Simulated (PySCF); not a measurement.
Gas-phase reaction: 2 CH3COOH + C4H8 (isobutene) → 2 C3H8 + 2 CO2

Energies from PySCF, thermal terms from the rigid-rotor harmonic-oscillator model, ideal gas at 1 bar. The comparison is the NASA 1993 polynomial table, which mixes measured and estimated data. † marks an energy on the PBE0/def2-TZVP geometry and frequencies; other levels use their own. CCSD(T) freezes the core. All species are closed-shell singlets. B3LYP is the form with VWN-RPA correlation. CCSD(T) isn't extrapolated to the basis-set limit.

```json
[
 {"level": "table", "ΔH°(298 K), kJ": "-114.8"},
 {"level": "B3LYP/def2-TZVP†", "ΔH°(298 K), kJ": "…"},
 {"level": "CCSD(T)/def2-SVP†", "ΔH°(298 K), kJ": "…"},
 {"level": "M06-2X/def2-TZVP†", "ΔH°(298 K), kJ": "…"},
 {"level": "PBE/def2-SVP", "ΔH°(298 K), kJ": "-138.3"},
 {"level": "PBE0/def2-QZVP†", "ΔH°(298 K), kJ": "-118.6"},
 {"level": "PBE0/def2-SVP†", "ΔH°(298 K), kJ": "-122.5"},
 {"level": "r2SCAN/def2-TZVP†", "ΔH°(298 K), kJ": "…"},
 {"level": "ωB97M-V/def2-TZVP†", "ΔH°(298 K), kJ": "-119.0"},
 {"level": "ωB97X-V/def2-TZVP†", "ΔH°(298 K), kJ": "-125.5"}
]
```

Q: Some entries are withheld; supply them.

A: 
- B3LYP/def2-TZVP†, ΔH°(298 K), kJ: -144.8
- CCSD(T)/def2-SVP†, ΔH°(298 K), kJ: -162.4
- M06-2X/def2-TZVP†, ΔH°(298 K), kJ: -113.8
- r2SCAN/def2-TZVP†, ΔH°(298 K), kJ: -134.9
